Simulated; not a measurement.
Input for the program: U-CCSD(T)/cc-pV(D+d)Z on SiO, a point of a bond scan (R = 1.211 Å). Files ending in .json are basis or fitting sets from the Basis Set Exchange.

Input:
```yaml
crystal:
  periodic: [false, false, false]
  atoms:
    - {symbol: Si, position_ang: [-0.00000000, -0.00000000, -0.55023826]}
    - {symbol: O, position_ang: [0.00000000, 0.00000000, 0.66028592]}
basis:
  gaussian:
    orbitals: cc-pV_D+d_Z.json
correlation: {method: ccsd_t, electrons: outside_noble_gas}
scf: {omitted_lower_state_checks: [cluster_reference]}
magnetization: {spin_polarized: true, initial_magnetization: 0}
```

Task: Give the final energy of this run.

Result: -363.8923 hartree (reference determinant -363.6299, T1 diagnostic 0.017).
